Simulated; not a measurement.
Cost and difference from CCSD(T) for the hydroxymethyl radical CH2OH (multiplicity 2, 80 basis functions): one start relaxed (with any descent from a saddle) and its vibrations computed at each level with the program in def2-TZVP; correlated levels with the program's default frozen cores. Costs are ratios of processor time on one shared machine, given to one figure, and levels within a factor of 2 count as equal; they include the program's searches for a lower electronic state, finite-difference vibrations and, for the cheapest levels, a share of start-up time. The cheapest run took about 30 core-seconds; the ratios of the correlated levels grow steeply with the size of the molecule.

End geometry at CCSD(T) (unrestricted):

```xyz
5

C     -0.4397    -0.0846    -0.0441
O      0.7055     0.6625     0.0370
H     -1.3381     0.4875     0.1414
H     -0.3904    -1.1388     0.2071
H      1.4628     0.0733    -0.0613
```
Charge 0, spin multiplicity 2.

```tsv
level	relative cost	geometry steps	largest bond-length difference (Å)	mean absolute wavenumber difference, modes matched by rank (cm⁻¹)
HF	1	11	0.023	120
r2SCAN	3	10	0.003	20
MP2	4	11	0.005	23
CCSD(T)	70	11	zero by definition	zero by definition
```

CCSD(T) costs about 70 times the cheapest level here. Below it, the mean wavenumber difference runs from 20 cm⁻¹ (r2SCAN) to 120 cm⁻¹ (HF).

CCSD(T) is a level with limits of its own, so these are differences from it and not errors.
